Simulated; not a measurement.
SnS (Pnma, No. 62)

Method: r²SCAN+rVV10 (PAW).

Settings: plane-wave cutoff 560 eV, 4×8×8 k mesh (along the axes of the cell as run), Fermi–Dirac smearing 0.01 eV, scalar-relativistic PAW data made under PBE.

Cell (relaxed at this level):

```cif
data_S4Sn4
_chemical_formula_sum 'Sn4 S4'
_space_group_name_H-M_alt 'Pnma'
_space_group_IT_number 62
_space_group_name_Hall '-P 2ac 2n'
_cell_length_a 11.17845
_cell_length_b 3.95699
_cell_length_c 4.44393
_cell_angle_alpha 90.000
_cell_angle_beta 90.000
_cell_angle_gamma 90.000
loop_
_atom_site_label
_atom_site_type_symbol
_atom_site_symmetry_multiplicity
_atom_site_Wyckoff_symbol
_atom_site_fract_x
_atom_site_fract_y
_atom_site_fract_z
_atom_site_occupancy
Sn1 Sn 4 c 0.11861 0.25000 0.12829 1
S1 S 4 c 0.35010 0.25000 0.01484 1
```

```
Quantity                              Result
---------------  ---------------------------
band gap         1.16 eV (on the SCF k mesh)
direct gap at Γ                      1.72 eV
```

Note: the relaxation could not lower the start's symmetry, so the cell can be a saddle point above a distorted one.

Spin–orbit coupling is not included.

The computed numbers hold no vibrational or temperature effects.

It cost very roughly 9 core-minutes of CPU time.

The program is a quantum-chemistry and plane-wave code.
